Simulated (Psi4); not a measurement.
# AlNH3O (SMILES [NH2][Al][OH]): UHF/cc-pV(T+d)Z

What is the vertical doublet–quartet gap of AlNH3O at UHF/cc-pV(T+d)Z? The job is set up through a Python script.

Program for the calculation: Psi4 1.11.

### Step 1. The structure to begin with

AlNH3O: 6 atoms, total charge 0, spin state doublet. As SMILES, `[NH2][Al][OH]`. The coordinates come from a PBE0-D4/def2-TZVP relaxation. This is one conformer, not always the lowest.

Bond lengths: N1–Al2 1.769 Å, Al2–O3 1.705 Å, N1–H4 1.009 Å, N1–H5 1.006 Å, O3–H6 0.956 Å. Angles: N1–Al2–O3 116.1°, Al2–N1–H4 124.1°, Al2–N1–H5 125.0°, Al2–O3–H6 122.8°, H4–N1–H5 110.9°.

### Step 2. A single-point energy at UHF/cc-pV(T+d)Z

calc.py reads:

```python
import psi4

psi4.set_memory(1600000000)
psi4.set_num_threads(1)
psi4.core.set_output_file('alh3no.out', False)

geom = psi4.geometry("""
0 2
N     -0.923900     0.240200    -0.760800
Al     0.595200     0.601300     0.070700
O      1.194100    -0.618500     1.101200
H     -1.434300    -0.623600    -0.657200
H     -1.394700     0.861600    -1.396800
H      2.005700    -0.525100     1.596800
symmetry c1
""")

psi4.set_options({
    'reference': 'uhf',
    'puream': True,
    'scf_type': 'pk',
    'maxiter': 100,
})

e_tot = psi4.energy("hf/cc-pV(T+d)Z", molecule=geom)
print(f'total energy {e_tot:.8f} hartree = {e_tot * 27.211386:.5f} eV')
```

Run with:

```console
$ python calc.py
```

alh3no.out:

```text
[...]
  Running in c1 symmetry.
[...]
  Nuclear repulsion =   93.731213434316217
[...]
  Multiplicity = 2
[...]
  Nalpha       = 16
  Nbeta        = 15
[...]
    Number of basis functions: 141
[...]
   @UHF iter   1:  -372.87860628679653   -9.56591e-01   5.24193e-03 ADIIS/DIIS
[...]
   @UHF iter   9:  -373.11039533265421   -1.14294e-07   5.79059e-07 DIIS
[...]
   @S^2 Observed:                7.525846670E-01
[...]
    Orbital Energies [Eh]
    ---------------------
    Alpha Occupied:
       1A    -58.466970     2A    -20.528803     3A    -15.518855
       4A     -4.882581     5A     -3.198793     6A     -3.194917
       7A     -3.193282     8A     -1.298790     9A     -1.103219
      10A     -0.676859    11A     -0.633753    12A     -0.573563
      13A     -0.530276    14A     -0.491250    15A     -0.394283
      16A     -0.308221
    Alpha Virtual:
      17A      0.078256    18A      0.118255    19A      0.136212
      20A      0.188402    21A      0.212493    22A      0.230233
      23A      0.248685    24A      0.289612    25A      0.308699
[...]
  @UHF Final Energy:  -373.11039533265421
   => Energetics <=
    Nuclear Repulsion Energy =             93.7312134343162171
    One-Electron Energy =                -704.1120800930614223
    Two-Electron Energy =                 237.2704713260909841
    Total Energy =                       -373.1103953326542069
  UHF NO Occupations:
  HONO-2 :   14  A 1.9995204
  HONO-1 :   15  A 1.9994093
  HONO-0 :   16  A 1.0000000
  LUNO+0 :   17  A 0.0005907
  LUNO+1 :   18  A 0.0004796
[...]
 Multipole Moments:
 ------------------------------------------------------------------------------------
     Multipole            Electronic (a.u.)      Nuclear  (a.u.)        Total (a.u.)
 ------------------------------------------------------------------------------------
 L = 1.  Multiply by 2.5417464519 to convert [e a0] to [Debye]
 Dipole X            :          2.0730715           -1.9880953            0.0849763
 Dipole Y            :          1.4601744           -1.1262401            0.3339343
 Dipole Z            :          0.6356966           -0.7510462           -0.1153496
 Magnitude           :                                                    0.3633712
[...]
```

On the terminal:

```text
total energy -373.11039533 hartree = -10152.85099 eV
```

Run time: 14 s. Hardware: 1 thread of Intel Xeon at 2.60GHz (Ice Lake), shared host; peak memory 1.1 GiB.

### Step 3. The quartet

run.py reads:

```python
import psi4

psi4.set_memory('1600 MB')
psi4.set_num_threads(1)
psi4.set_output_file('psi4.out', False)

m = psi4.geometry("""
0 4
N     -0.923900     0.240200    -0.760800
Al     0.595200     0.601300     0.070700
O      1.194100    -0.618500     1.101200
H     -1.434300    -0.623600    -0.657200
H     -1.394700     0.861600    -1.396800
H      2.005700    -0.525100     1.596800
symmetry c1
""")

options = {'basis': 'cc-pV(T+d)Z', 'reference': 'uhf', 'puream': True, 'scf_type': 'pk', 'maxiter': 100}
psi4.set_options(options)

e = psi4.energy('scf', molecule=m)
print('E =', round(e, 9))
for k, v in sorted(psi4.core.scalar_variables().items()):
    print(f'{k:45s} {v:18.10f}')
```

Run with:

```console
$ python run.py
```

psi4.out:

```text
[...]
  Running in c1 symmetry.
[...]
  Nuclear repulsion =   93.731213434316217
[...]
  Multiplicity = 4
[...]
  Nalpha       = 17
  Nbeta        = 14
[...]
    Number of basis functions: 141
[...]
   @UHF iter   1:  -372.78422532439004   -8.62210e-01   4.28517e-03 DIIS/ADIIS
[...]
   @UHF iter   9:  -372.95253894797190   -2.81821e-07   9.13336e-07 DIIS
[...]
   @S^2 Observed:                3.760821811E+00
[...]
    Orbital Energies [Eh]
    ---------------------
    Alpha Occupied:
       1A    -58.447168     2A    -20.500765     3A    -15.716915
       4A     -4.865961     5A     -3.182167     6A     -3.180914
       7A     -3.177542     8A     -1.321071     9A     -1.276009
      10A     -0.803854    11A     -0.745126    12A     -0.674785
      13A     -0.640842    14A     -0.507785    15A     -0.482654
      16A     -0.313412    17A     -0.163201
    Alpha Virtual:
      18A      0.077018    19A      0.121786    20A      0.148690
      21A      0.157315    22A      0.230079    23A      0.256444
      24A      0.270394    25A      0.288987    26A      0.314423
[...]
  @UHF Final Energy:  -372.95253894797190
   => Energetics <=
    Nuclear Repulsion Energy =             93.7312134343162171
    One-Electron Energy =                -702.9094700905325226
    Two-Electron Energy =                 236.2257177082443604
    Total Energy =                       -372.9525389479719024
  UHF NO Occupations:
  HONO-2 :   15  A 1.0000000
  HONO-1 :   16  A 1.0000000
  HONO-0 :   17  A 1.0000000
  LUNO+0 :   18  A 0.0031690
  LUNO+1 :   19  A 0.0009433
[...]
 Multipole Moments:
 ------------------------------------------------------------------------------------
     Multipole            Electronic (a.u.)      Nuclear  (a.u.)        Total (a.u.)
 ------------------------------------------------------------------------------------
 L = 1.  Multiply by 2.5417464519 to convert [e a0] to [Debye]
 Dipole X            :          0.1377152           -1.9880953           -1.8503801
 Dipole Y            :          0.6591117           -1.1262401           -0.4671284
 Dipole Z            :         -0.2477115           -0.7510462           -0.9987577
 Magnitude           :                                                    2.1539806
[...]
```

On the terminal:

```text
E = -372.952538948
CURRENT ENERGY                                   -372.9525389480
CURRENT REFERENCE ENERGY                         -372.9525389480
DD SOLVATION ENERGY                                 0.0000000000
HF KINETIC ENERGY                                 373.2335801832
HF POTENTIAL ENERGY                              -746.1861191311
HF TOTAL ENERGY                                  -372.9525389480
HF VIRIAL RATIO                                     1.9992470098
NUCLEAR REPULSION ENERGY                           93.7312134343
ONE-ELECTRON ENERGY                              -702.9094700905
PCM POLARIZATION ENERGY                             0.0000000000
PE ENERGY                                           0.0000000000
SCF ITERATION ENERGY                             -372.9525389480
SCF ITERATIONS                                      9.0000000000
SCF TOTAL ENERGY                                 -372.9525389480
TWO-ELECTRON ENERGY                               236.2257177082
```

It took 12 s on 1 thread of Intel Xeon at 2.60GHz (Ice Lake), shared host; peak memory 1.1 GiB.

### Step 4. Outcome

At UHF/cc-pV(T+d)Z:

| quantity | value |
| --- | --- |
| doublet: total energy | -373.11040 Eh |
| doublet: dipole moment | 0.92 D |
| doublet: HOMO energy (highest over α and β) | -8.39 eV |
| doublet: LUMO energy (lowest over α and β) | 1.20 eV |
| doublet: ⟨S²⟩ | 0.753 |
| quartet: total energy | -372.95254 Eh |
| quartet: dipole moment | 5.47 D |
| quartet: HOMO energy (highest over α and β) | -4.44 eV |
| quartet: LUMO energy (lowest over α and β) | -0.47 eV |
| quartet: ⟨S²⟩ | 3.761 |
| vertical energy of the quartet above the doublet | 4.295 eV |

**Reading.** At this shape the quartet lies 4.30 eV (414 kJ/mol) above the doublet.
